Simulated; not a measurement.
Intended: C3H4 (propyne), charge -1, doublet, at the geometry of the source list (a state made from the parent by changing its charge; the spin is typed, not shown lowest) (a gas-phase anion, which may not be bound at this level), MP2/6-31G run with an electronic-structure code.

The program was given this input:
Input:
```yaml
crystal:
  periodic: [false, false, false]
  atoms:
    - {symbol: C, position_ang: [-0.93900000, -0.09200000, -0.12490000]}
    - {symbol: C, position_ang: [0.48700000, 0.04770000, 0.06480000]}
    - {symbol: C, position_ang: [1.66740000, 0.16340000, 0.22180000]}
    - {symbol: H, position_ang: [-1.14820000, -0.96760000, -0.73910000]}
    - {symbol: H, position_ang: [-1.33630000, 0.79290000, -0.62170000]}
    - {symbol: H, position_ang: [-1.43260000, -0.20900000, 0.83960000]}
    - {symbol: H, position_ang: [2.70170000, 0.26470000, 0.35940000]}
basis:
  gaussian:
    orbitals: 6-31G
total_charge: -1
magnetization: {spin_polarized: true, initial_magnetization: 1}
correlation: {method: MP2.5}
```

Output, abridged:

```
Error: YAML parse error: error: line 16 column 23: unknown variant `MP2.5`, expected one of mp2, rpa, ccsd, ccsd_t, bccd, bccd_t, ccsdt, ccsdt_q, ccsdt_q_b, ccsdtq, fci, sc_nevpt2, fic_nevpt4_sd, fic_mrcisd_q, fic_mrcisd_q_relaxed
  --> <input>:16:23
   |
14 | total_charge: -1
15 | magnetization: {spin_polarized: true, initial_magnetization: 1}
16 | correlation: {method: MP2.5}
   |                       ^ unknown variant `MP2.5`, expected one of mp2, rpa, ccsd, ccsd_t, bccd, bccd_t, ccsdt, ccsdt_q, ccsdt_q_b, ccsdtq, fci, sc_nevpt2, fic_nevpt4_sd, fic_mrcisd_q, fic_mrcisd_q_relaxed
```

**Question.** What went wrong, and how is it mended?

**Answer.** The input asks for MP2.5, a different method (MP2 plus half the third-order correction) that is not among those accepts; the intended MP2 is written `mp2`. The program stops before any SCF cycle: `Error: YAML parse error: error: line 16 column 23: unknown variant 'MP2.5', expected one of mp2, rpa, ccsd, ccsd_t, bccd, bccd_t, ccsdt, ccsdt_q, ccsdt_q_b, ccsdtq, fci, sc_nevpt2, fic_nevpt4_sd, fic_mrcisd_q, fic_mrcisd_q_relaxed`. Mend: mp2.
```diff
 magnetization: {spin_polarized: true, initial_magnetization: 1}
-correlation: {method: MP2.5}
+correlation: {method: mp2}
```
The mended run converges to -115.87887 Eh.
